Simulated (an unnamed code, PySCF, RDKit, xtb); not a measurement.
# [CH6NO2]+: from the formula to a structure, part 2 of 2

Task: start from the formula [CH6NO2]+ (charge +1), draw up candidate structures, narrow them down in stages, and characterise the one that lies lowest at 298.15 K.

xtb, the unnamed code and PySCF; isolated molecules. The steps go on from the part before.

### Step 12. Density, orbitals and dipole (PBE0/def2-TZVPD)

Input file input.yaml:

```yaml
crystal:
  periodic: [false, false, false]
  atoms:
    - {symbol: C, position_ang: [0.042969, 0.817104, -0.842651]}
    - {symbol: N, position_ang: [-0.816988, 1.223919, 0.354463]}
    - {symbol: O, position_ang: [0.780803, -0.248516, -0.453660]}
    - {symbol: O, position_ang: [-0.911282, 0.521924, -1.759445]}
    - {symbol: H, position_ang: [-1.363252, 0.395852, 0.636107]}
    - {symbol: H, position_ang: [-0.253443, 1.531394, 1.156325]}
    - {symbol: H, position_ang: [-1.481972, 1.965442, 0.096090]}
    - {symbol: H, position_ang: [0.656830, 1.705146, -1.095926]}
    - {symbol: H, position_ang: [1.730500, -0.074928, -0.487170]}
    - {symbol: H, position_ang: [-0.534138, 0.024241, -2.498680]}
basis:
  gaussian: {orbitals: def2-TZVPD}
total_charge: 1
hamiltonian: {xc: {name: PBE0}}
output: {forces: true, orbitals: {seedname: orbitals}}
```

Launch:

```console
$ dft run input.yaml --threads 2 --pin off --max-ram 4350MiB --events-out events.jsonl --progress --plain --runs-dir runs
```

The program printed, shortened:

```text
Warning: RAYON_NUM_THREADS=2 ignored (pool sized by the plan → 2); use --threads N
Functional definition: PBE0
  name "PBE0"
[...]
1027 factors; their error is unknown
[...]
mean field -6707.68117514 eV, -246.5027365569 hartree, gradient 2.7e-5 eV, S^2 0.000000; 0 other end points of the search recorded, 0 dependent functions left out
[...]
reference -6707.68121009 eV, -246.5027378413 hartree; 17, 17 occupied and 191, 191 virtual orbitals, 1027 factors
[...]
Atom 5 at    -0.253443     1.531394     1.156325 Å, force    -0.087784    -0.074422    -0.228340 eV/Å
Atom 6 at    -1.481972     1.965442     0.096090 Å, force     0.184150    -0.161466     0.029932 eV/Å
Atom 7 at     0.656830     1.705146    -1.095926 Å, force    -0.176261    -0.265678     0.040427 eV/Å
Atom 8 at     1.730500    -0.074928    -0.487170 Å, force    -0.099082    -0.008762     0.010316 eV/Å
Atom 9 at    -0.534138     0.024241    -2.498680 Å, force    -0.057273     0.044690     0.069519 eV/Å
Dipole moment:     0.081532     0.560355     0.532080 e Å
```

Wall time 3.3 s (2 threads of Intel Xeon Platinum 8488C (Sapphire Rapids), shared host).

### Step 13. Frequencies after a tight-binding relaxation (GFN2-xTB)

Input file start.xyz:

```xyz
10
c242a
C      0.042969     0.817104    -0.842651
N     -0.816988     1.223919     0.354463
O      0.780803    -0.248516    -0.453660
O     -0.911282     0.521924    -1.759445
H     -1.363252     0.395852     0.636107
H     -0.253443     1.531394     1.156325
H     -1.481972     1.965442     0.096090
H      0.656830     1.705146    -1.095926
H      1.730500    -0.074928    -0.487170
H     -0.534138     0.024241    -2.498680
```

Launch:

```console
$ xtb start.xyz --gfn 2 --ohess tight --chrg 1
```

The program printed, shortened:

```text
[...]
         ::                     SUMMARY                     ::
         :::::::::::::::::::::::::::::::::::::::::::::::::::::
         :: total energy             -15.800519888152 Eh    ::
         :: gradient norm              0.000244044727 Eh/a0 ::
         :: HOMO-LUMO gap              8.654146835270 eV    ::
         ::.................................................::
         :: SCC energy               -15.925560092745 Eh    ::
         :: -> isotropic ES            0.147100149465 Eh    ::
         :: -> anisotropic ES         -0.005692481729 Eh    ::
         :: -> anisotropic XC         -0.000391138680 Eh    ::
         :: -> dispersion             -0.002994892531 Eh    ::
         :: repulsion energy           0.125040204593 Eh    ::
         :: add. restraining           0.000000000000 Eh    ::
         :: total charge               1.000000000000 e     ::
         :::::::::::::::::::::::::::::::::::::::::::::::::::::
[...]
          | TOTAL ENERGY              -15.800519888152 Eh   |
          | TOTAL ENTHALPY            -15.713077319392 Eh   |
          | TOTAL FREE ENERGY         -15.747296249343 Eh   |
          | GRADIENT NORM               0.000244107261 Eh/α |
[...]
```

### Step 14. Electronic excitations (TD-PBE0/def2-SVPD)

An in-house driver calls PySCF's response routines at TD-PBE0/def2-SVPD; it has no typed input.

The program printed:

```text
coarse grid: 8040 points
cycle   1  E = -246.0809052284  dE =  8.680e-01  |g| = 7.900e-01  |ddm| = 3.633e+00
cycle   2  E = -245.9618837319  dE =  1.190e-01  |g| = 1.140e+00  |ddm| = 1.791e+00
cycle   3  E = -246.1991272934  dE = -2.372e-01  |g| = 4.745e-02  |ddm| = 1.034e+00
cycle   4  E = -246.1994544310  dE = -3.271e-04  |g| = 2.168e-02  |ddm| = 6.870e-02
cycle   5  E = -246.1995385642  dE = -8.413e-05  |g| = 7.476e-03  |ddm| = 2.409e-02
cycle   6  E = -246.1995490366  dE = -1.047e-05  |g| = 1.483e-03  |ddm| = 6.744e-03
cycle   7  E = -246.1995494011  dE = -3.645e-07  |g| = 5.835e-04  |ddm| = 1.823e-03
final grid: 76848 points
cycle   8  E = -246.2367780832  dE = -2.875e-05  |g| = 8.630e-03  |ddm| = 4.971e-02
cycle   9  E = -246.2367660185  dE =  1.206e-05  |g| = 1.185e-02  |ddm| = 1.692e-02
cycle  10  E = -246.2367921049  dE = -2.609e-05  |g| = 5.232e-04  |ddm| = 9.840e-03
cycle  11  E = -246.2367921573  dE = -5.246e-08  |g| = 1.777e-04  |ddm| = 6.555e-04
cycle  12  E = -246.2367921637  dE = -6.356e-09  |g| = 3.684e-05  |ddm| = 1.889e-04
cycle  13  E = -246.2367921639  dE = -2.084e-10  |g| = 1.835e-05  |ddm| = 4.736e-05
converged SCF energy = -246.2367921639

Static polarisability (au): isotropic 29.630, principal 26.448 30.622 31.820

Singlet excitations
state   eV       nm        f      main configurations
  1   8.2384    150.5   0.03122   H->L 0.97
  2   8.9145    139.1   0.00760   H-1->L 0.73, H->L+1 0.19
  3   9.0675    136.7   0.02530   H->L+1 0.75, H-1->L 0.18
  4   9.5878    129.3   0.02899   H->L+2 0.57, H->L+3 0.18, H->L+4 0.10
  5   9.7381    127.3   0.01053   H-1->L+1 0.85
  6   9.9603    124.5   0.01448   H->L+3 0.40, H->L+2 0.25, H->L+4 0.17
  7   9.9964    124.0   0.04165   H->L+3 0.36, H->L+4 0.30, H->L+5 0.20
  8  10.2047    121.5   0.01585   H->L+5 0.46, H->L+4 0.37

Triplet excitations (Tamm-Dancoff, eV): 8.0095 8.6774 8.7768
```

The roots found:

```csv
excited state,energy (eV),strength
1,8.238,0.0312
2,8.915,0.0076
3,9.068,0.0253
4,9.588,0.0290
5,9.738,0.0105
6,9.960,0.0145
7,9.996,0.0416
8,10.205,0.0158
```

### Step 15. NMR shieldings (GIAO PBE0/pcSseg-1)

An in-house driver calls PySCF's response routines at GIAO PBE0/pcSseg-1; it has no typed input.

The program printed:

```text
coarse grid: 8040 points
cycle   1  E = -246.2071384035  dE =  9.078e-01  |g| = 8.327e-01  |ddm| = 2.502e+00
cycle   2  E = -246.0943566538  dE =  1.128e-01  |g| = 1.171e+00  |ddm| = 1.275e+00
cycle   3  E = -246.3307299907  dE = -2.364e-01  |g| = 4.703e-02  |ddm| = 7.735e-01
cycle   4  E = -246.3310225781  dE = -2.926e-04  |g| = 2.384e-02  |ddm| = 3.482e-02
cycle   5  E = -246.3311207153  dE = -9.814e-05  |g| = 7.444e-03  |ddm| = 1.645e-02
cycle   6  E = -246.3311304248  dE = -9.710e-06  |g| = 1.367e-03  |ddm| = 4.335e-03
final grid: 76848 points
cycle   7  E = -246.3693136926  dE = -2.612e-05  |g| = 9.247e-03  |ddm| = 1.551e-02
cycle   8  E = -246.3693002168  dE =  1.348e-05  |g| = 1.277e-02  |ddm| = 1.156e-02
cycle   9  E = -246.3693284398  dE = -2.822e-05  |g| = 5.103e-04  |ddm| = 7.023e-03
cycle  10  E = -246.3693284802  dE = -4.042e-08  |g| = 2.321e-04  |ddm| = 4.617e-04
cycle  11  E = -246.3693284898  dE = -9.542e-09  |g| = 5.712e-05  |ddm| = 1.659e-04
cycle  12  E = -246.3693284903  dE = -5.016e-10  |g| = 1.955e-05  |ddm| = 4.674e-05
converged SCF energy = -246.3693284903

GIAO shielding tensors (ppm)
atom      isotropic    diamagn.    paramagn.     s11        s22        s33       span
  0 C       85.075     232.663    -147.588     58.920     91.069    105.235     46.315
  1 N      175.979     319.524    -143.545    144.708    162.817    220.412     75.704
  2 O      235.718     392.199    -156.482    200.605    229.912    276.637     76.032
  3 O      229.881     388.173    -158.292    176.314    253.483    259.846     83.532
  4 H       26.255      29.091      -2.836     22.583     23.166     33.016     10.433
  5 H       26.749      28.124      -1.376     21.950     22.525     35.771     13.822
  6 H       26.204      25.461       0.743     20.575     22.663     35.374     14.799
  7 H       24.826      26.060      -1.234     22.019     23.104     29.355      7.336
  8 H       27.095      30.244      -3.149     20.065     21.852     39.370     19.305
  9 H       27.912      28.593      -0.681     20.556     23.218     39.960     19.404
```

Isotropic shieldings, averaged over atoms that the bond graph makes equivalent (absolute, not shifts):

```csv
atoms,shielding (ppm)
C1,85.1
N2,176.0
"O3, O4",232.8
"H5, H6, H7",26.40
H8,24.83
"H9, H10",27.50
```

### Step 16. One electron fewer at the same geometry (PBE0/def2-TZVPD)

Input file input.yaml:

```yaml
crystal:
  periodic: [false, false, false]
  atoms:
    - symbol: C
      position_ang: [0.042969, 0.817104, -0.842651]
    - symbol: N
      position_ang: [-0.816988, 1.223919, 0.354463]
    - symbol: O
      position_ang: [0.780803, -0.248516, -0.453660]
    - symbol: O
      position_ang: [-0.911282, 0.521924, -1.759445]
    - symbol: H
      position_ang: [-1.363252, 0.395852, 0.636107]
    - symbol: H
      position_ang: [-0.253443, 1.531394, 1.156325]
    - symbol: H
      position_ang: [-1.481972, 1.965442, 0.096090]
    - symbol: H
      position_ang: [0.656830, 1.705146, -1.095926]
    - symbol: H
      position_ang: [1.730500, -0.074928, -0.487170]
    - symbol: H
      position_ang: [-0.534138, 0.024241, -2.498680]
basis:
  gaussian: {orbitals: def2-TZVPD}
total_charge: 2
magnetization: {spin_polarized: true, initial_magnetization: 1}
hamiltonian: {xc: pbe0}
```

Launch:

```console
$ dft run input.yaml --threads 2 --pin off --max-ram 4350MiB --events-out events.jsonl --progress --plain --runs-dir runs
```

The program printed, shortened:

```text
Warning: RAYON_NUM_THREADS=2 ignored (pool sized by the plan → 2); use --threads N
Functional definition: PBE0
  name "PBE0"
[...]
1027 factors; their error is unknown
[...]
mean field -6690.85155468 eV, -245.8842594125 hartree, gradient 4.8e-5 eV, S^2 0.757129; 2 other end points of the search recorded, 0 dependent functions left out
reference -6690.85158303 eV, -245.8842604544 hartree; 17, 16 occupied and 191, 192 virtual orbitals, 1027 factors
Total energy: -6690.85158303 eV, -245.8842604544 hartree
```

Wall time 5.7 s (2 threads of Intel Xeon Platinum 8488C (Sapphire Rapids), shared host); peak memory 0.52 GiB.

Difference from the parent: 16.83 eV.

### Step 17. One electron more at the same geometry (PBE0/def2-TZVPD)

Input file input.yaml:

```yaml
crystal:
  periodic: [false, false, false]
  atoms:
    - {symbol: C, position_ang: [0.042969, 0.817104, -0.842651]}
    - {symbol: N, position_ang: [-0.816988, 1.223919, 0.354463]}
    - {symbol: O, position_ang: [0.780803, -0.248516, -0.453660]}
    - {symbol: O, position_ang: [-0.911282, 0.521924, -1.759445]}
    - {symbol: H, position_ang: [-1.363252, 0.395852, 0.636107]}
    - {symbol: H, position_ang: [-0.253443, 1.531394, 1.156325]}
    - {symbol: H, position_ang: [-1.481972, 1.965442, 0.096090]}
    - {symbol: H, position_ang: [0.656830, 1.705146, -1.095926]}
    - {symbol: H, position_ang: [1.730500, -0.074928, -0.487170]}
    - {symbol: H, position_ang: [-0.534138, 0.024241, -2.498680]}
basis:
  gaussian:
    orbitals: def2-TZVPD
hamiltonian:
  xc: pbe0
magnetization:
  spin_polarized: true
  initial_magnetization: 1
scf:
  lower_state_search: off
```

Launch:

```console
$ dft run input.yaml --threads 2 --pin off --max-ram 4350MiB --events-out events.jsonl --progress --plain --runs-dir runs
```

The program printed, shortened:

```text
Warning: RAYON_NUM_THREADS=2 ignored (pool sized by the plan → 2); use --threads N
Functional definition: PBE0
  name "PBE0"
[...]
1027 factors; their error is unknown
[...]
mean field -6711.33161478 eV, -246.6368877391 hartree, gradient 6.6e-6 eV, S^2 0.750486; 0 other end points of the search recorded, 0 dependent functions left out
reference -6711.33165210 eV, -246.6368891106 hartree; 18, 17 occupied and 190, 191 virtual orbitals, 1027 factors
Total energy: -6711.33165210 eV, -246.6368891106 hartree
Checks for a lower state left out: stability, starts, cluster_reference, orbital_swaps, neighbouring_geometries, increment
```

Wall time 3.3 s (2 threads of Intel Xeon Platinum 8488C (Sapphire Rapids), shared host).

Parent less the species with the added electron: 3.65 eV.

### Step 18. The triplet at the same geometry (PBE0/def2-TZVPD)

Input file input.yaml:

```yaml
crystal:
  periodic: [false, false, false]
  atoms:
    - symbol: C
      position_ang: [0.042969, 0.817104, -0.842651]
    - symbol: "N"
      position_ang: [-0.816988, 1.223919, 0.354463]
    - symbol: O
      position_ang: [0.780803, -0.248516, -0.453660]
    - symbol: O
      position_ang: [-0.911282, 0.521924, -1.759445]
    - symbol: H
      position_ang: [-1.363252, 0.395852, 0.636107]
    - symbol: H
      position_ang: [-0.253443, 1.531394, 1.156325]
    - symbol: H
      position_ang: [-1.481972, 1.965442, 0.096090]
    - symbol: H
      position_ang: [0.656830, 1.705146, -1.095926]
    - symbol: H
      position_ang: [1.730500, -0.074928, -0.487170]
    - symbol: H
      position_ang: [-0.534138, 0.024241, -2.498680]
basis:
  gaussian: {orbitals: def2-TZVPD}
total_charge: 1
magnetization: {spin_polarized: true, initial_magnetization: 2}
hamiltonian: {xc: {name: PBE0}}
```

Launch:

```console
$ dft run input.yaml --threads 2 --pin off --max-ram 4350MiB --events-out events.jsonl --progress --plain --runs-dir runs
```

The program printed, shortened:

```text
Warning: RAYON_NUM_THREADS=2 ignored (pool sized by the plan → 2); use --threads N
Functional definition: PBE0
  name "PBE0"
[...]
1027 factors; their error is unknown
[...]
mean field -6699.57373373 eV, -246.2047935803 hartree, gradient 1.9e-5 eV, S^2 2.006936; 6 other end points of the search recorded, 0 dependent functions left out
reference -6699.57377664 eV, -246.2047951573 hartree; 18, 16 occupied and 190, 192 virtual orbitals, 1027 factors
Total energy: -6699.57377664 eV, -246.2047951573 hartree
```

Wall time 13 s (2 threads of Intel Xeon Platinum 8488C (Sapphire Rapids), shared host); peak memory 0.7 GiB.

It lies 8.11 eV above the singlet.

### Step 19. Stability of the closed-shell solution (PBE0/def2-SVP)

Input file geometry.xyz:

```xyz
10
CH6NO2
C      0.042969     0.817104    -0.842651
N     -0.816988     1.223919     0.354463
O      0.780803    -0.248516    -0.453660
O     -0.911282     0.521924    -1.759445
H     -1.363252     0.395852     0.636107
H     -0.253443     1.531394     1.156325
H     -1.481972     1.965442     0.096090
H      0.656830     1.705146    -1.095926
H      1.730500    -0.074928    -0.487170
H     -0.534138     0.024241    -2.498680
```

Input file run.py:

```python
from pyscf import gto, dft

mol = gto.Mole()
mol.atom = 'geometry.xyz'
mol.basis = 'def2-svp'
mol.max_memory = 3100
mol.verbose = 3
mol.charge = 1
mol.build()

myscf = dft.RKS(mol)
myscf.xc = 'pbe0'
myscf = myscf.density_fit(auxbasis='def2-universal-jkfit')
myscf.max_cycle = 100
myscf.grids.level = 3
myscf.kernel()
if not myscf.converged:
    myscf = myscf.newton().run(myscf.mo_coeff, myscf.mo_occ)

energy = myscf.e_tot
print(f'total energy: {energy:.8f} hartree')
mo_i, mo_e, stable_i, stable_e = myscf.stability(internal=True, external=True, return_status=True)
print('stable: internal', stable_i, 'external', stable_e)
```

Launch:

```console
$ OMP_NUM_THREADS=2 python run.py
```

The program printed:

```text
converged SCF energy = -246.215146225441
total energy: -246.21514623 hartree
<class 'pyscf.df.df_jk.DFRKS'> wavefunction is stable in the internal stability analysis
<class 'pyscf.df.df_jk.DFRKS'> wavefunction is stable in the real -> complex stability analysis
<class 'pyscf.df.df_jk.DFRKS'> wavefunction is stable in the RHF/RKS -> UHF/UKS stability analysis
stable: internal True external True
```

### Step 20. Summary of results

This closing draws on all 2 parts.

```
                                                       quantity                                                                    value
                                         lowest structure found                                                 [NH3+]C(O)O, singlet, C1
                                                  next finalist                            [NH3+]OCO, singlet, 50.0 kcal/mol higher in G
                      share at equilibrium, among the finalists                                                                  100.0 %
                                                         funnel  24 starts, 19 minima at GFN2-xTB, 8 screening runs, 3 relaxed, 3 ranked
harmonic wavenumbers, lowest and highest (PBE0-D3(BJ)/def2-SVP)                                                        172 and 3865 cm⁻¹
                            rotational constants, same geometry                                              0.3205, 0.2936, 0.1734 cm⁻¹
                                  HOMO energy (PBE0/def2-TZVPD)                                                                -14.25 eV
                                  LUMO energy (PBE0/def2-TZVPD)                                                                 -5.00 eV
                                HOMO–LUMO gap (PBE0/def2-TZVPD)                                                                  9.25 eV
                          lowest excitation (TD-PBE0/def2-SVPD)                                                      8.24 eV (f = 0.031)
                   strongest of the states computed, same level                                                     10.00 eV (f = 0.042)
            lowest triplet excitation, same level, Tamm-Dancoff                                                                  8.01 eV
                                     vertical ionisation energy                                                                 16.83 eV
                 vertical recombination energy (electron added)                                                                  3.65 eV
                                  vertical triplet less singlet                                                                 +8.11 eV
```

What this shows: The lowest structure found is `[NH3+]C(O)O`. The margin of 50.0 kcal/mol over the next finalist is beyond the usual error of the last level; it says nothing of structures that weren't ranked. GFN2-xTB, HF/STO-3G, r2SCAN-D4/def2-SVP, PBE0-D3(BJ)/def2-SVP, HF/def2-TZVP and MP2/def2-TZVP already put its bonding pattern lowest among the structures in one piece. A loose complex, O.[H]/[O+]=C/N, lay -2.7 kcal/mol from the best structure in one piece at the screening level; it was neither relaxed nor ranked, and may be the true minimum. Lowest found is not proven lowest: the search is finite, and each finalist counts with one conformer. Patterns outside the rules of the enumeration were met only by chance.
